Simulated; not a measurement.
Species: sum formula SiNH2F3, charge 0, multiplicity 1. SMILES: N[Si](F)(F)F
Structure (B3LYP-D3(BJ)/def2-TZVP minimum search):
```
Si
F 1 1.5800
F 1 1.5800 2 110.23
F 1 1.5841 2 105.72 3 113.80
N 1 1.6755 2 109.62 4 125.44
H 5 1.0060 1 122.47 2 -38.32
H 5 1.0060 6 112.93 1 163.76
```
Charge 0, spin multiplicity 1.


Quantity: enthalpy of formation at 298 K (from the atomisation energy, B3LYP-D3(BJ)/def2-TZVP harmonic zero-point and thermal terms from the program, and the atoms' enthalpies of formation in the G2/97 table, which holds older values for B and Si; no spin-orbit terms, and no core term in the frozen-core levels), in kJ/mol. Valence correlation only, unless marked. UHF or UKS for open shells. No spin-orbit coupling. Non-relativistic. The coupled-cluster limit lacks core correlation, which all-electron functionals hold. CBS(X,Y): correlation extrapolated as X^-3; Hartree-Fock from the larger set.

| level | program | enthalpy of formation at 298 K (kJ/mol) |
|---|---|---|
| B3LYP/def2-TZVPD | unnamed code | -1255.9 |

What does CCSD(T)/CBS(aug-cc-pV(T+d)Z,aug-cc-pV(Q+d)Z) give?

-1333.9 kJ/mol, so B3LYP/def2-TZVPD differs from it by 78.0 kJ/mol.
